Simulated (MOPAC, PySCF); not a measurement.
Isomers of C4H6. Gas-phase values, no solvent. One relaxed conformer stands for each flexible species; it need not be the lowest. Strings in code marks are SMILES.

Quantity: vertical ionisation energy (energy after one electron is removed minus that of the parent at the parent's geometry), in eV.

Level 1: B3LYP/6-31G* // B3LYP-D3(BJ)/def2-TZVP (PySCF)
Level 2: PBE/6-31G* // B3LYP-D3(BJ)/def2-TZVP (PySCF)
Level 3: minus the HOMO energy of PBE-D3(BJ)/def2-TZVP // B3LYP-D3(BJ)/def2-TZVP (PySCF)
Level 4: minus the HOMO energy of PM6 // B3LYP-D3(BJ)/def2-TZVP (MOPAC)

```json
[
 {"species": "`C=C=CC`", "level 1": "9.23", "level 2": "9.14", "level 3": "6.06", "level 4": "9.78"},
 {"species": "`C1=CCC1`", "level 1": "9.28", "level 2": "9.26", "level 3": "6.05", "level 4": "9.82"},
 {"species": "`C=C1CC1`", "level 1": "9.51", "level 2": "9.50", "level 3": "6.29", "level 4": "10.28"}
]
```
